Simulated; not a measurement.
`C=C(C)C(C)=O` + HCl → `C=C(Cl)C(C)=O` + CH₄  (substitution at a C–C bond)

Isolated molecules relaxed with PBE0-D4/def2-TZVP; ΔE leaves out vibrations. CBS: MP2 limit from def2 TZ/QZ plus the TZ coupled-cluster correction, frozen cores. This one scheme is used for every species. DFT in def2-TZVPP. B3LYP here is the variant with VWN-RPA as its local correlation; programs differ in this. One conformer a species, not always the lowest.

`C=C(C)C(C)=O`:

```xyz
14

C     0.089   -0.714    1.345
C     0.294    0.235    0.432
C     1.095    1.467    0.696
C    -0.279    0.121   -0.942
C    -1.104   -1.086   -1.308
O    -0.076    1.000   -1.750
H     0.505   -0.632    2.343
H    -0.496   -1.600    1.133
H     1.476    1.474    1.717
H     1.934    1.536    0.000
H     0.490    2.361    0.532
H    -0.523   -2.005   -1.197
H    -1.980   -1.172   -0.661
H    -1.426   -0.985   -2.342
```

HCl:

Cartesian coordinates in Å:
```
Cl -0.350 0.374 -0.382
H 0.350 -0.374 0.382
```

`C=C(Cl)C(C)=O`:

```xyz
11

C     0.333    1.524   -0.494
C     0.238    0.318   -1.045
Cl    0.502    0.089   -2.728
C    -0.098   -0.927   -0.281
C    -0.341   -0.790    1.199
O    -0.169   -1.991   -0.839
H     0.579    2.398   -1.082
H     0.164    1.657    0.566
H    -0.573   -1.775    1.599
H     0.541   -0.391    1.705
H    -1.174   -0.112    1.398
```

CH₄:

```xyz
5

C     0.000    0.000    0.000
H     1.058    0.233   -0.115
H    -0.302   -0.708   -0.772
H    -0.586    0.914   -0.096
H    -0.170   -0.439    0.983
```

CCSD(T)/CBS gives +0.33 eV.

Q: Another level gave +0.31 eV. Which?
A. MP2/def2-TZVPP
B. PBE/def2-TZVPP
C. CCSD/def2-TZVPP
D. B3LYP-D4/def2-TZVPP

A: A. MP2/def2-TZVPP 0.31, PBE 0.22, B3LYP-D4 0.27, CCSD/def2-TZVPP 0.37 eV.

Largest T1 diagnostic among the species: 0.013.

In def2-TZVPP, CCSD(T) changes the Hartree–Fock value by −0.04 eV (the triples alone add −0.03 eV) and MP2 changes it by −0.07 eV. From PBE to PBE0 (25 % exact exchange), in def2-TZVPP and without D4, ΔE moves by +0.07 eV.

CCSD(T)/CBS has its own doubt, a few kJ/mol and more with outer-core shells, so smaller differences from it don't rank the levels.

Wall-clock times of runs on species here (2 to 14 atoms): PBE0-D4/def2-TZVP vibrational analysis (2 runs), 1.5 to 1.7 s each on 2 threads; PBE0-D4/def2-TZVPP single point (4 runs), 0.2 to 3.9 s each on 2 to 4 threads; B3LYP-D4/def2-TZVPP single point (4 runs), 0.25 to 6.5 s each on 2 to 4 threads; PBE0-D4/def2-TZVP relaxation (4 runs), 0.65 to 57 s each on 2 to 4 threads; CCSD(T)/def2-TZVPP single point (4 runs), 0.25 s to 19 min each on 2 to 4 threads. They ran on Arm Neoverse V1 or Arm Neoverse V2 (where recorded). Some hosts were shared with other jobs. The program was a development build.
